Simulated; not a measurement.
Isomers of C4H4S, relaxed with PBE0-D4/def2-TZVP; electronic energies, one conformer each and not always the lowest. Functionals use def2-TZVPP; CBS adds triple-zeta CCSD(T) − MP2 to the MP2 limit of def2-TZVPP and def2-QZVPP.

Task: Order them by energy at frozen-core CCSD(T)/CBS, lowest first. (An estimate is asked.)
A. `C=C1C=C1S`
B. `c1ccsc1`
C. `CC#CC=S`

Result: B (0.0 kJ/mol), C (198.3 kJ/mol), A (293.7 kJ/mol).

Task: How do PBE-D4, B3LYP-D4, PBE0-D4, r2SCAN-D4 place them (kJ/mol, against `c1ccsc1`)? (Best estimate.)

Result: the program gave:
| isomer | PBE-D4 | B3LYP-D4 | PBE0-D4 | r2SCAN-D4 |
| --- | --- | --- | --- | --- |
| `CC#CC=S` | 202.1 | 185.4 | 216.4 | 206.2 |
| `C=C1C=C1S` | 276.4 | 276.8 | 283.7 | 284.0 |

B3LYP here is the variant with VWN-RPA as its local correlation; programs differ in this.

Wall times of runs on species here: PBE0-D4/def2-TZVP vibrational analysis (3 runs), 1.9 to 3.3 min each. They ran on 2 to 4 threads of AMD EPYC 7R43 or Arm Neoverse V1. Shared hosts; development build.
